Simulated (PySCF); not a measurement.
Partners of cyanide

Gas-phase complexes of cyanide (charge -1), each in one structure from a short search with a few starts, optimised by PBE0-D3(BJ)/def2-SVPD or PBE0-D3(BJ)/def2-TZVPD; other ways of binding may lie lower. Energies in kcal/mol, PBE0-D3(BJ)/def2-TZVPD, counterpoise-corrected (PySCF): interaction is complex less parts frozen as they stand in it, binding adds what it costs to deform them. Contacts are written partner···cyanide; electrostatic, Pauli and orbital are terms of the uncorrected same energy, whose rest is dispersion or correlation.

4 other partners are left out, for which the search missed the form known or expected to bind best.

Frequency runs check only 6 of the 7 structures; these show no clear imaginary mode. 1 further partner within 0.25 kcal/mol of a listed one is not ranked.

(1) Order these partners of cyanide by binding energy, strongest first: selenium difluoride, GeH3F, hydrogen fluoride, sulfur trioxide, ammonia, water, fluoroform.

Results:

(1) sulfur trioxide (-70.4), selenium difluoride (-47.6), GeH3F (-31.0), hydrogen fluoride (-28.9), water (-16.9), fluoroform (-15.1), ammonia (-9.3).
```json
{"partner": "sulfur trioxide", "contact": "S···C", "distance (Å)": "1.81", "binding": "-70.4", "interaction": "-92.0", "electrostatic": "-199.9", "Pauli": "309.7", "orbital": "-201.2"}
{"partner": "selenium difluoride", "contact": "Se···C", "distance (Å)": "1.99", "binding": "-47.6", "interaction": "-66.6", "electrostatic": "-164.4", "Pauli": "233.8", "orbital": "-135.9"}
{"partner": "GeH3F", "contact": "Ge···C", "distance (Å)": "2.19", "binding": "-31.0", "interaction": "-47.0", "electrostatic": "-103.6", "Pauli": "119.4", "orbital": "-62.6"}
{"partner": "hydrogen fluoride", "contact": "H···N", "distance (Å)": "1.47", "binding": "-28.9", "interaction": "-33.5", "electrostatic": "-42.0", "Pauli": "37.6", "orbital": "-29.0"}
{"partner": "water", "contact": "H···N", "distance (Å)": "1.75", "binding": "-16.9", "interaction": "-17.8", "electrostatic": "-24.5", "Pauli": "19.9", "orbital": "-13.0"}
{"partner": "fluoroform", "contact": "H···C", "distance (Å)": "2.03", "binding": "-15.1", "interaction": "-16.4", "electrostatic": "-23.6", "Pauli": "18.8", "orbital": "-11.3"}
{"partner": "ammonia", "contact": "H···N", "distance (Å)": "2.01", "binding": "-9.3", "interaction": "-9.6", "electrostatic": "-12.5", "Pauli": "10.2", "orbital": "-7.0"}
```

Timing: 14 timed runs behind this (inputs of 4 to 7 atoms) took 4.1 s to 5.8 min of wall time each (median 28 s), on one thread of various AMD EPYC, Arm Neoverse and Intel Xeon processors. The hosts were shared with other jobs, which can slow a run.
